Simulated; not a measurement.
Input file:

```yaml
crystal:
  periodic: [false, false, false]
  atoms:
    - {symbol: Al, position_ang: [0.000000, 0.000000, 0.000000]}
    - {symbol: H, position_ang: [0.000000, 0.000000, 3.574000]}
basis:
  gaussian: {orbitals: "6-31++G**"}
magnetization: {spin_polarized: false, initial_magnetization: 2}
correlation: {method: fic_mrcisd_q_relaxed, electrons: outside_noble_gas, active_space: {window: {electrons: 4, orbitals: 4}}}
```

```sh
$ dft run in.yaml --threads 1 --pin off --events-out ev --progress --plain --max-ram 2393MiB
```

Log:

```
236 factors; integrals over basis functions are off by at most 5.8e-4 eV
mean field evaluation 1: about -6593.9803 eV, gradient 5.3e0 eV
mean field evaluation 2: about -6593.9810 eV, gradient 5.3e0 eV
mean field evaluation 4: about -6594.7751 eV, gradient 9.1e-1 eV
mean field evaluation 8: about -6594.7823 eV, gradient 1.6e-4 eV
mean field evaluation 16: about -6594.7886 eV, gradient 2.3e-2 eV
mean field evaluation 32: about -6594.6695 eV, gradient 1.2e-1 eV
mean field evaluation 64: about -6594.6585 eV, gradient 6.4e-2 eV
mean field -6594.78232075 eV, -242.3537801836 hartree, gradient 1.7e-6 eV, S^2 2.000000; 9 other end points of the search recorded, 0 dependent functions left out
reference -6594.78232075 eV, -242.3537801836 hartree; 8, 6 occupied and 21, 23 virtual orbitals, 236 factors
state -6595.13878732 eV, -242.3668800885 hartree
contracted CI cycle   1: correlation 0.00000000 eV, 0.0000000000 hartree, residual 4.86e0 eV
contracted CI cycle   2: correlation -0.83344125 eV, -0.0306284008 hartree, residual 1.23e0 eV
contracted CI cycle   3: correlation -0.90162745 eV, -0.0331341977 hartree, residual 5.61e-1 eV
contracted CI cycle   4: correlation -0.91368862 eV, -0.0335774374 hartree, residual 2.73e-1 eV
contracted CI cycle   5: correlation -0.91670309 eV, -0.0336882172 hartree, residual 6.86e-2 eV
contracted CI cycle   6: correlation -0.91688748 eV, -0.0336949935 hartree, residual 2.74e-2 eV
contracted CI cycle   7: correlation -0.91690648 eV, -0.0336956916 hartree, residual 8.63e-3 eV
contracted CI cycle   8: correlation -0.91690936 eV, -0.0336957973 hartree, residual 2.44e-3 eV
contracted CI cycle   9: correlation -0.91690964 eV, -0.0336958079 hartree, residual 1.18e-3 eV
contracted CI cycle  10: correlation -0.91690971 eV, -0.0336958104 hartree, residual 5.44e-4 eV
state -6595.13878732 eV, -242.3668800885 hartree; corrected -6596.09613653 eV, -242.4020620228 hartree
Total energy: -6596.09613653 eV, -242.4020620228 hartree
```

Ran on 1 thread of Arm Neoverse V1, shared host: 0.96 s wall, 0.05 GiB peak host memory.
